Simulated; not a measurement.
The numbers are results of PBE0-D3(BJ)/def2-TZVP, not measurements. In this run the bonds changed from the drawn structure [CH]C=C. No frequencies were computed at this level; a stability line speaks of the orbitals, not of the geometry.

Input:
```yaml
crystal:
  periodic: [false, false, false]
  atoms:
    - { symbol: C, position_ang: [1.332416, -0.167071, -0.709445] }
    - { symbol: C, position_ang: [0.310157, 0.498214, 0.152604] }
    - { symbol: C, position_ang: [-0.936627, -0.012827, 0.064783] }
    - { symbol: H, position_ang: [1.569655, -1.19, -0.335468] }
    - { symbol: H, position_ang: [0.533968, 1.331877, 0.807591] }
    - { symbol: H, position_ang: [-1.052132, -0.854052, -0.62722] }
    - { symbol: H, position_ang: [-1.757436, 0.393858, 0.647156] }
basis:
  gaussian: { orbitals: def2-tzvp }
hamiltonian:
  xc: pbe0
  dispersion: d3bj
relax:
  max_steps: 150
```

Output:

```
[...]
mean field -3168.49140793 eV, -116.4399115608 hartree, gradient 1.3e-5 eV, S^2 0.000000; 0 other end points of the search recorded, 0 dependent functions left out
reference -3168.49143344 eV, -116.4399124983 hartree; 11, 11 occupied and 106, 106 virtual orbitals, 716 factors
relax step   3: F+E_penalty+E_count = -3168.57613574 eV  Δ(F+E_penalty+E_count) = -1.603e-1 eV  max|allowed force component| = 1.362e0 eV/Å  Δτ_max = 0.1950 Å  (37 SCF iters, accepted)
these checks for a lower state are left out or cut short: starts, cluster_reference, orbital_swaps, neighbouring_geometries, increment
716 factors; their error is unknown
mean field -3168.59661931 eV, -116.4437780078 hartree, gradient 1.9e-5 eV, S^2 0.000000; 0 other end points of the search recorded, 0 dependent functions left out
reference -3168.59664452 eV, -116.4437789343 hartree; 11, 11 occupied and 106, 106 virtual orbitals, 716 factors
relax step   4: F+E_penalty+E_count = -3168.68162378 eV  Δ(F+E_penalty+E_count) = -1.055e-1 eV  max|allowed force component| = 1.230e0 eV/Å  Δτ_max = 0.0968 Å  (33 SCF iters, accepted)
these checks for a lower state are left out or cut short: starts, cluster_reference, orbital_swaps, neighbouring_geometries, increment
716 factors; their error is unknown
mean field -3168.55462343 eV, -116.4422346875 hartree, gradient 2.6e-5 eV, S^2 0.000000; 0 other end points of the search recorded, 0 dependent functions left out
reference -3168.55464777 eV, -116.4422355821 hartree; 11, 11 occupied and 106, 106 virtual orbitals, 716 factors
relax step   5: F+E_penalty+E_count = -3168.64034960 eV  Δ(F+E_penalty+E_count) = +4.127e-2 eV  max|allowed force component| = 1.381e0 eV/Å  Δτ_max = 0.1791 Å  (40 SCF iters, rejected (line search))
these checks for a lower state are left out or cut short: starts, cluster_reference, orbital_swaps, neighbouring_geometries, increment
716 factors; their error is unknown
mean field -3168.68344051 eV, -116.4469686280 hartree, gradient 1.1e-5 eV, S^2 0.000000; 0 other end points of the search recorded, 0 dependent functions left out
reference -3168.68346525 eV, -116.4469695370 hartree; 11, 11 occupied and 106, 106 virtual orbitals, 716 factors
relax step   6: F+E_penalty+E_count = -3168.76890854 eV  Δ(F+E_penalty+E_count) = -8.728e-2 eV  max|allowed force component| = 3.956e-1 eV/Å  Δτ_max = 0.0872 Å  (34 SCF iters, accepted)
these checks for a lower state are left out or cut short: starts, cluster_reference, orbital_swaps, neighbouring_geometries, increment
716 factors; their error is unknown
mean field -3168.69994109 eV, -116.4475750131 hartree, gradient 1.2e-5 eV, S^2 0.000000; 0 other end points of the search recorded, 0 dependent functions left out
reference -3168.69996574 eV, -116.4475759191 hartree; 11, 11 occupied and 106, 106 virtual orbitals, 716 factors
relax step   7: F+E_penalty+E_count = -3168.78556661 eV  Δ(F+E_penalty+E_count) = -1.666e-2 eV  max|allowed force component| = 4.199e-1 eV/Å  Δτ_max = 0.1000 Å  (34 SCF iters, accepted)
these checks for a lower state are left out or cut short: starts, cluster_reference, orbital_swaps, neighbouring_geometries, increment
716 factors; their error is unknown
mean field evaluation 64: about -3168.6724 eV, gradient 3.5e0 eV
mean field -3168.71339187 eV, -116.4480693203 hartree, gradient 7.2e-6 eV, S^2 0.000000; 0 other end points of the search recorded, 0 dependent functions left out
reference -3168.71341641 eV, -116.4480702219 hartree; 11, 11 occupied and 106, 106 virtual orbitals, 716 factors
relax step   8: F+E_penalty+E_count = -3168.79916869 eV  Δ(F+E_penalty+E_count) = -1.360e-2 eV  max|allowed force component| = 2.455e-1 eV/Å  Δτ_max = 0.0737 Å  (34 SCF iters, accepted)
these checks for a lower state are left out or cut short: starts, cluster_reference, orbital_swaps, neighbouring_geometries, increment
716 factors; their error is unknown
mean field -3168.72282649 eV, -116.4484160359 hartree, gradient 2.2e-5 eV, S^2 0.000000; 0 other end points of the search recorded, 0 dependent functions left out
reference -3168.72285094 eV, -116.4484169347 hartree; 11, 11 occupied and 106, 106 virtual orbitals, 716 factors
relax step   9: F+E_penalty+E_count = -3168.80861618 eV  Δ(F+E_penalty+E_count) = -9.447e-3 eV  max|allowed force component| = 2.919e-1 eV/Å  Δτ_max = 0.0578 Å  (34 SCF iters, accepted)
these checks for a lower state are left out or cut short: starts, cluster_reference, orbital_swaps, neighbouring_geometries, increment
716 factors; their error is unknown
mean field -3168.73572511 eV, -116.4488900515 hartree, gradient 7.0e-6 eV, S^2 0.000000; 0 other end points of the search recorded, 0 dependent functions left out
reference -3168.73574954 eV, -116.4488909494 hartree; 11, 11 occupied and 106, 106 virtual orbitals, 716 factors
relax step  10: F+E_penalty+E_count = -3168.82133684 eV  Δ(F+E_penalty+E_count) = -1.272e-2 eV  max|allowed force component| = 3.638e-1 eV/Å  Δτ_max = 0.1046 Å  (34 SCF iters, accepted)
these checks for a lower state are left out or cut short: starts, cluster_reference, orbital_swaps, neighbouring_geometries, increment
716 factors; their error is unknown
mean field -3168.77972977 eV, -116.4505071931 hartree, gradient 1.7e-5 eV, S^2 0.000000; 0 other end points of the search recorded, 0 dependent functions left out
reference -3168.77975390 eV, -116.4505080796 hartree; 11, 11 occupied and 106, 106 virtual orbitals, 716 factors
relax step  11: F+E_penalty+E_count = -3168.86343549 eV  Δ(F+E_penalty+E_count) = -4.210e-2 eV  max|allowed force component| = 7.684e-1 eV/Å  Δτ_max = 0.1973 Å  (37 SCF iters, accepted)
these checks for a lower state are left out or cut short: starts, cluster_reference, orbital_swaps, neighbouring_geometries, increment
716 factors; their error is unknown
mean field evaluation 96: about -3168.8700 eV, gradient 4.4e-1 eV
mean field -3168.87032073 eV, -116.4538363493 hartree, gradient 2.0e-5 eV, S^2 0.000000; 0 other end points of the search recorded, 0 dependent functions left out
reference -3168.87034539 eV, -116.4538372555 hartree; 11, 11 occupied and 106, 106 virtual orbitals, 716 factors
relax step  12: F+E_penalty+E_count = -3168.95162058 eV  Δ(F+E_penalty+E_count) = -8.819e-2 eV  max|allowed force component| = 1.241e0 eV/Å  Δτ_max = 0.1937 Å  (37 SCF iters, accepted)
these checks for a lower state are left out or cut short: starts, cluster_reference, orbital_swaps, neighbouring_geometries, increment
716 factors; their error is unknown
mean field -3169.02965563 eV, -116.4596917991 hartree, gradient 2.0e-5 eV, S^2 0.000000; 0 other end points of the search recorded, 0 dependent functions left out
reference -3169.02968094 eV, -116.4596927289 hartree; 11, 11 occupied and 106, 106 virtual orbitals, 716 factors
relax step  13: F+E_penalty+E_count = -3169.10942742 eV  Δ(F+E_penalty+E_count) = -1.578e-1 eV  max|allowed force component| = 3.257e0 eV/Å  Δτ_max = 0.1973 Å  (36 SCF iters, accepted)
these checks for a lower state are left out or cut short: starts, cluster_reference, orbital_swaps, neighbouring_geometries, increment
716 factors; their error is unknown
mean field -3169.34251409 eV, -116.4711891353 hartree, gradient 2.0e-5 eV, S^2 0.000000; 0 other end points of the search recorded, 0 dependent functions left out
reference -3169.34253950 eV, -116.4711900691 hartree; 11, 11 occupied and 106, 106 virtual orbitals, 716 factors
relax step  14: F+E_penalty+E_count = -3169.42169999 eV  Δ(F+E_penalty+E_count) = -3.123e-1 eV  max|allowed force component| = 2.433e0 eV/Å  Δτ_max = 0.1942 Å  (35 SCF iters, accepted)
these checks for a lower state are left out or cut short: starts, cluster_reference, orbital_swaps, neighbouring_geometries, increment
716 factors; their error is unknown
mean field -3169.57416539 eV, -116.4797021634 hartree, gradient 2.1e-5 eV, S^2 0.000000; 0 other end points of the search recorded, 0 dependent functions left out
reference -3169.57419077 eV, -116.4797030961 hartree; 11, 11 occupied and 106, 106 virtual orbitals, 716 factors
relax step  15: F+E_penalty+E_count = -3169.65382180 eV  Δ(F+E_penalty+E_count) = -2.321e-1 eV  max|allowed force component| = 7.144e0 eV/Å  Δτ_max = 0.2000 Å  (34 SCF iters, accepted)
these checks for a lower state are left out or cut short: starts, cluster_reference, orbital_swaps, neighbouring_geometries, increment
716 factors; their error is unknown
mean field evaluation 128: about -3170.3199 eV, gradient 5.2e-4 eV
mean field -3170.31992128 eV, -116.5071081869 hartree, gradient 2.1e-5 eV, S^2 0.000000; 0 other end points of the search recorded, 0 dependent functions left out
reference -3170.31994678 eV, -116.5071091241 hartree; 11, 11 occupied and 106, 106 virtual orbitals, 716 factors
relax step  16: F+E_penalty+E_count = -3170.39877768 eV  Δ(F+E_penalty+E_count) = -7.450e-1 eV  max|allowed force component| = 2.297e0 eV/Å  Δτ_max = 0.1947 Å  (29 SCF iters, accepted)
these checks for a lower state are left out or cut short: starts, cluster_reference, orbital_swaps, neighbouring_geometries, increment
716 factors; their error is unknown
mean field -3170.40314745 eV, -116.5101666923 hartree, gradient 1.9e-5 eV, S^2 0.000000; 0 other end points of the search recorded, 0 dependent functions left out
reference -3170.40317236 eV, -116.5101676077 hartree; 11, 11 occupied and 106, 106 virtual orbitals, 716 factors
relax step  17: F+E_penalty+E_count = -3170.48184163 eV  Δ(F+E_penalty+E_count) = -8.306e-2 eV  max|allowed force component| = 1.776e0 eV/Å  Δτ_max = 0.2000 Å  (35 SCF iters, accepted)
these checks for a lower state are left out or cut short: starts, cluster_reference, orbital_swaps, neighbouring_geometries, increment
716 factors; their error is unknown
mean field -3170.57754860 eV, -116.5165758163 hartree, gradient 1.9e-5 eV, S^2 0.000000; 0 other end points of the search recorded, 0 dependent functions left out
reference -3170.57757351 eV, -116.5165767318 hartree; 11, 11 occupied and 106, 106 virtual orbitals, 716 factors
relax step  18: F+E_penalty+E_count = -3170.65627844 eV  Δ(F+E_penalty+E_count) = -1.744e-1 eV  max|allowed force component| = 3.588e-1 eV/Å  Δτ_max = 0.1019 Å  (29 SCF iters, accepted)
these checks for a lower state are left out or cut short: starts, cluster_reference, orbital_swaps, neighbouring_geometries, increment
716 factors; their error is unknown
mean field -3170.58213425 eV, -116.5167443359 hartree, gradient 1.2e-5 eV, S^2 0.000000; 0 other end points of the search recorded, 0 dependent functions left out
reference -3170.58215918 eV, -116.5167452522 hartree; 11, 11 occupied and 106, 106 virtual orbitals, 716 factors
relax step  19: F+E_penalty+E_count = -3170.66082607 eV  Δ(F+E_penalty+E_count) = -4.548e-3 eV  max|allowed force component| = 3.577e-2 eV/Å  Δτ_max = 0.0178 Å  (32 SCF iters, accepted)
these checks for a lower state are left out or cut short: starts, cluster_reference, orbital_swaps, neighbouring_geometries, increment
716 factors; their error is unknown
mean field evaluation 160: about -3170.5823 eV, gradient 1.4e-5 eV
mean field -3170.58227974 eV, -116.5167496825 hartree, gradient 1.4e-5 eV, S^2 0.000000; 0 other end points of the search recorded, 0 dependent functions left out
reference -3170.58230468 eV, -116.5167505993 hartree; 11, 11 occupied and 106, 106 virtual orbitals, 716 factors
relax step  20: F+E_penalty+E_count = -3170.66096831 eV  Δ(F+E_penalty+E_count) = -1.422e-4 eV  max|allowed force component| = 1.997e-2 eV/Å  Δτ_max = 0.0066 Å  (31 SCF iters, accepted)
these checks for a lower state are left out or cut short: starts, cluster_reference, orbital_swaps, neighbouring_geometries, increment
716 factors; their error is unknown
mean field -3170.58227697 eV, -116.5167495808 hartree, gradient 1.5e-5 eV, S^2 0.000000; 0 other end points of the search recorded, 0 dependent functions left out
reference -3170.58230193 eV, -116.5167504980 hartree; 11, 11 occupied and 106, 106 virtual orbitals, 716 factors
relax step  21: F+E_penalty+E_count = -3170.66095148 eV  Δ(F+E_penalty+E_count) = +1.683e-5 eV  max|allowed force component| = 2.209e-2 eV/Å  Δτ_max = 0.0032 Å  (31 SCF iters, rejected (line search))
these checks for a lower state are left out or cut short: starts, cluster_reference, orbital_swaps, neighbouring_geometries, increment
716 factors; their error is unknown
mean field -3170.58231089 eV, -116.5167508272 hartree, gradient 1.5e-5 eV, S^2 0.000000; 0 other end points of the search recorded, 0 dependent functions left out
reference -3170.58233583 eV, -116.5167517440 hartree; 11, 11 occupied and 106, 106 virtual orbitals, 716 factors
relax step  22: F+E_penalty+E_count = -3170.66099848 eV  Δ(F+E_penalty+E_count) = -3.017e-5 eV  max|allowed force component| = 7.532e-3 eV/Å  Δτ_max = 0.0016 Å  (31 SCF iters, accepted)
716 factors; their error is unknown
mean field evaluation 192: about -3170.5823 eV, gradient 6.6e-4 eV
mean field -3170.58231089 eV, -116.5167508272 hartree, gradient 1.4e-5 eV, S^2 0.000000; 1 other end points of the search recorded, 0 dependent functions left out
reference -3170.58233583 eV, -116.5167517440 hartree; 11, 11 occupied and 106, 106 virtual orbitals, 716 factors
Total energy: -3170.66102343 eV, -116.5196434597 hartree
Atom 0 at     0.671499    -0.219643    -0.519694 Å, force     0.007280     0.000246    -0.000588 eV/Å
Atom 1 at     0.471000     0.557888     0.486161 Å, force    -0.005533    -0.002259    -0.007532 eV/Å
Atom 2 at    -0.725183    -0.215527     0.021458 Å, force    -0.001394     0.004410     0.007340 eV/Å
Atom 3 at     1.334378    -0.627677    -1.263178 Å, force    -0.000831     0.000558     0.003299 eV/Å
Atom 4 at     0.843050     1.274650     1.197662 Å, force     0.002312    -0.000583     0.000237 eV/Å
Atom 5 at    -1.079200    -1.063886     0.608028 Å, force    -0.000021    -0.002697    -0.002862 eV/Å
Atom 6 at    -1.515544     0.294194    -0.530437 Å, force    -0.001813     0.000325     0.000106 eV/Å
Dipole moment:     0.097700     0.029435    -0.003046 e Å
```

Cost: very roughly 40 core-seconds.
